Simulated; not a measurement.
Input:

```yaml
crystal:
  periodic: [false, false, false]
  atoms:
    - { symbol: B, position_ang: [0.0, 0.0, 0.0] }
    - { symbol: H, position_ang: [0.0, 0.0, 1.54] }
    - { symbol: H, position_ang: [1.0305, 0.0, -0.595] }
    - { symbol: "N", position_ang: [-1.3423, 0.0, -0.775] }
    - { symbol: H, position_ang: [-2.0112, -0.8164, -0.6764] }
    - { symbol: H, position_ang: [-1.5914, 0.8164, -1.4036] }
    - { symbol: Cl, position_ang: [-0.2702, 2.0319, 0.6811] }
    - { symbol: H, position_ang: [-0.1156, 0.8691, 1.6586] }
basis:
  gaussian: { orbitals: def2-SVP }
hamiltonian:
  xc: pbe
  dispersion: d4
relax:
  f_tol: 0.15
  max_steps: 25
  restrain:
    - { distance: [0, 6], at: 1.86, k: 30.0 }
    - { distance: [7, 1], at: 0.66, k: 30.0 }
    - { distance: [0, 1], at: 2.39, k: 30.0 }
    - { distance: [7, 6], at: 2.57, k: 30.0 }
```

Run as:

```bash
$ dft run input.yaml --threads 1 --pin off --max-ram 2048MiB --backend cpu --events-out ev --progress --plain --runs-dir out
```

Hardware: 1 thread of Arm Neoverse V2, on a shared host.

**Question.** Roughly how long does this run take, and how much memory?

**Answer.** 16 s, with a peak of 0.13 GiB, for 9 ionic steps.
